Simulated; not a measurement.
in.yaml

```yaml
crystal:
  periodic: [false, false, false]
  atoms:
    - {symbol: Si, position_ang: [0.000000, 0.000000, 0.000000]}
    - {symbol: As, position_ang: [0.000000, 0.000000, 3.763000]}
basis:
  gaussian: {orbitals: 6-31G}
total_charge: 1
correlation: {method: fic_mrcisd_q, electrons: outside_noble_gas, active_space: {window: {electrons: 2, orbitals: 2}}}
```

```sh
$ dft run in.yaml --threads 1 --pin off --events-out ev --progress --plain --max-ram 2393MiB
```

Task: Roughly how long does this take on 1 thread of Intel Xeon Platinum 8488C, shared host, and how much host memory?

Result: 12 s wall and 0.19 GiB.

```
390 factors; integrals over basis functions are off by at most 5.7e-4 eV
mean field evaluation 1: about -68629.4107 eV, gradient 2.2e1 eV
mean field evaluation 2: about -68629.4157 eV, gradient 2.2e1 eV
mean field evaluation 4: about -68633.7671 eV, gradient 7.8e0 eV
mean field evaluation 8: about -68634.9760 eV, gradient 1.4e0 eV
mean field evaluation 16: about -68622.0657 eV, gradient 3.8e1 eV
mean field evaluation 32: about -68626.5160 eV, gradient 2.3e1 eV
mean field evaluation 64: about -68635.0029 eV, gradient 1.1e-2 eV
mean field evaluation 96: about -68634.6598 eV, gradient 1.4e0 eV
mean field evaluation 128: about -68616.5528 eV, gradient 4.6e0 eV
mean field evaluation 160: about -68632.5161 eV, gradient 3.2e-1 eV
...
contracted CI cycle  23: correlation -2.59812448 eV, -0.0954793136 hartree, residual 1.51e-4 eV
contracted CI cycle  24: correlation -2.59812448 eV, -0.0954793137 hartree, residual 8.31e-5 eV
contracted CI cycle  25: correlation -2.59812448 eV, -0.0954793137 hartree, residual 6.21e-5 eV
contracted CI cycle  26: correlation -2.59812448 eV, -0.0954793137 hartree, residual 4.17e-5 eV
contracted CI cycle  27: correlation -2.59812448 eV, -0.0954793137 hartree, residual 2.56e-5 eV
contracted CI cycle  28: correlation -2.59812448 eV, -0.0954793137 hartree, residual 2.01e-5 eV
contracted CI cycle  29: correlation -2.59812448 eV, -0.0954793137 hartree, residual 1.25e-5 eV
contracted CI cycle  30: correlation -2.59812448 eV, -0.0954793137 hartree, residual 8.42e-6 eV
contracted CI cycle  31: correlation -2.59812448 eV, -0.0954793137 hartree, residual 7.79e-6 eV
contracted CI cycle  32: correlation -2.59812448 eV, -0.0954793137 hartree, residual 4.67e-6 eV
state -68635.38340662 eV, -2522.3038174593 hartree; corrected -68640.09109011 eV, -2522.4768216369 hartree
state -68635.38340662 eV, -2522.3038174593 hartree; corrected -68640.09109011 eV, -2522.4768216369 hartree
the orbitals are reached from a further start. From the first start the search ends at -68636.70228985 eV, -2522.3522855243 hartree
WARN: the results are in doubt because another end's mean lies 1.319 eV lower, and its corrected mean 1.176 eV higher
Total energy: -68640.09109011 eV, -2522.4768216369 hartree
In doubt: another end's mean lies 1.319 eV lower, and its corrected mean 1.176 eV higher
```

Natural occupations: 1.9585 0.0415.
